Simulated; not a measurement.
Molecular dynamics of CH₅B

input.yaml

```yaml
crystal:
  periodic: [false, false, false]
  atoms:
    - { symbol: B, position_ang: [-0.00538, -0.021675, -0.002641] }
    - { symbol: C, position_ang: [0.014204, -0.061124, 1.569272] }
    - { symbol: H, position_ang: [-0.930595, -0.484309, 1.913382] }
    - { symbol: H, position_ang: [0.735153, -0.586685, 2.205887] }
    - { symbol: H, position_ang: [0.030907, 0.955529, 1.960058] }
    - { symbol: H, position_ang: [0.950018, -0.199647, -0.561073] }
    - { symbol: H, position_ang: [-1.026544, 0.253529, -0.544099] }
basis:
  gaussian: { orbitals: def2-mTZVP }
hamiltonian:
  xc: lda
md:
  timestep: 1.0
  n_steps: 150
  ensemble: nvt_langevin
  temperature: 700.0
  initial_velocities: maxwell_boltzmann
  seed: 14576
  friction: 0.05
```

Command:

```bash
$ dft run input.yaml --threads 1 --pin off --max-ram 2048MiB --backend cpu --events-out ev --progress --plain --runs-dir out
```

It goes on from the last frame of an earlier run, with new velocities.

Output, in part (one step line in 6, the closing report, with atoms numbered from 0):

```
md step     0: t =     0.00 fs  T =   600.0 K  F+E_penalty+E_count = -1775.08991416 eV  E_kin = 0.542892 eV  (24 SCF iters)
md step     6: t =     6.00 fs  T =   349.6 K  F+E_penalty+E_count = -1774.88647129 eV  E_kin = 0.316365 eV  (26 SCF iters)
md step    12: t =    12.00 fs  T =   722.8 K  F+E_penalty+E_count = -1775.15709464 eV  E_kin = 0.654013 eV  (26 SCF iters)
md step    18: t =    18.00 fs  T =   336.3 K  F+E_penalty+E_count = -1775.00670828 eV  E_kin = 0.304270 eV  (43 SCF iters)
md step    24: t =    24.00 fs  T =   611.2 K  F+E_penalty+E_count = -1775.05561062 eV  E_kin = 0.553066 eV  (26 SCF iters)
md step    30: t =    30.00 fs  T =   496.0 K  F+E_penalty+E_count = -1774.77108937 eV  E_kin = 0.448810 eV  (26 SCF iters)
md step    36: t =    36.00 fs  T =   556.0 K  F+E_penalty+E_count = -1775.03059406 eV  E_kin = 0.503090 eV  (26 SCF iters)
md step    42: t =    42.00 fs  T =   665.4 K  F+E_penalty+E_count = -1774.93448324 eV  E_kin = 0.602090 eV  (26 SCF iters)
md step    48: t =    48.00 fs  T =   667.4 K  F+E_penalty+E_count = -1774.85882732 eV  E_kin = 0.603867 eV  (27 SCF iters)
md step    54: t =    54.00 fs  T =   408.5 K  F+E_penalty+E_count = -1774.80622319 eV  E_kin = 0.369636 eV  (28 SCF iters)
md step    60: t =    60.00 fs  T =   381.0 K  F+E_penalty+E_count = -1774.94087171 eV  E_kin = 0.344769 eV  (26 SCF iters)
md step    66: t =    66.00 fs  T =   516.7 K  F+E_penalty+E_count = -1774.99893084 eV  E_kin = 0.467517 eV  (28 SCF iters)
md step    72: t =    72.00 fs  T =   310.9 K  F+E_penalty+E_count = -1775.00181697 eV  E_kin = 0.281279 eV  (27 SCF iters)
md step    78: t =    78.00 fs  T =   654.3 K  F+E_penalty+E_count = -1775.06072249 eV  E_kin = 0.592067 eV  (26 SCF iters)
md step    84: t =    84.00 fs  T =   544.7 K  F+E_penalty+E_count = -1775.14979514 eV  E_kin = 0.492892 eV  (26 SCF iters)
md step    90: t =    90.00 fs  T =   734.5 K  F+E_penalty+E_count = -1775.15456607 eV  E_kin = 0.664612 eV  (26 SCF iters)
md step    96: t =    96.00 fs  T =   480.9 K  F+E_penalty+E_count = -1774.93870616 eV  E_kin = 0.435108 eV  (27 SCF iters)
md step   102: t =   102.00 fs  T =   344.3 K  F+E_penalty+E_count = -1774.99679618 eV  E_kin = 0.311535 eV  (27 SCF iters)
md step   108: t =   108.00 fs  T =   510.1 K  F+E_penalty+E_count = -1775.18147145 eV  E_kin = 0.461547 eV  (28 SCF iters)
md step   114: t =   114.00 fs  T =   501.6 K  F+E_penalty+E_count = -1775.09375495 eV  E_kin = 0.453848 eV  (42 SCF iters)
md step   120: t =   120.00 fs  T =   557.8 K  F+E_penalty+E_count = -1775.09422785 eV  E_kin = 0.504739 eV  (27 SCF iters)
md step   126: t =   126.00 fs  T =   642.5 K  F+E_penalty+E_count = -1774.93658868 eV  E_kin = 0.581387 eV  (27 SCF iters)
md step   132: t =   132.00 fs  T =   593.0 K  F+E_penalty+E_count = -1775.03312820 eV  E_kin = 0.536524 eV  (28 SCF iters)
md step   138: t =   138.00 fs  T =   904.6 K  F+E_penalty+E_count = -1774.94433944 eV  E_kin = 0.818494 eV  (26 SCF iters)
md step   144: t =   144.00 fs  T =   590.1 K  F+E_penalty+E_count = -1774.60132136 eV  E_kin = 0.533942 eV  (26 SCF iters)
md step   150: t =   150.00 fs  T =   783.8 K  F+E_penalty+E_count = -1774.57712397 eV  E_kin = 0.709201 eV  (42 SCF iters)
Total energy: -1774.57716000 eV, -65.2145077785 hartree
Atom 0 at    -0.331262    -0.120783     0.363246 Å, force     0.045556    -0.812390    -1.761027 eV/Å
Atom 1 at     0.067810    -0.008033     1.818001 Å, force    -4.709494    -1.095429    -0.312131 eV/Å
Atom 2 at    -0.582273    -0.921616     2.266981 Å, force     1.378803     1.804473    -0.283758 eV/Å
Atom 3 at     1.024070    -0.079220     2.098524 Å, force     4.344249    -1.483358     0.903782 eV/Å
Atom 4 at    -0.128710     0.948686     2.273027 Å, force    -1.085025     0.667867     0.400772 eV/Å
Atom 5 at    -0.205035    -1.318849    -0.236041 Å, force    -0.269440     2.015017     0.787504 eV/Å
Atom 6 at    -0.803874     0.892837    -0.227611 Å, force     0.295352    -1.096178     0.264858 eV/Å
Dipole moment:     0.063990     0.027791     0.215357 e Å
```

All steps were run. The mean temperature of the second half is 16 % below the set value. A run of 0.15 ps of so small a system gives no equilibrium averages.

The same pairs are bonded in the first frame and the last. Pairs count as bonded within 1.25 times the sum of covalent radii (0.12 Å more for H–H).

Last frame:

```xyz
7
Properties=species:S:1:pos:R:3
B -0.331 -0.121 0.363
C 0.068 -0.008 1.818
H -0.582 -0.922 2.267
H 1.024 -0.079 2.099
H -0.129 0.949 2.273
H -0.205 -1.319 -0.236
H -0.804 0.893 -0.228
```

The run took 96 s on 1 thread of Arm Neoverse V1, with other jobs on the host, peak memory 0.09 GiB.
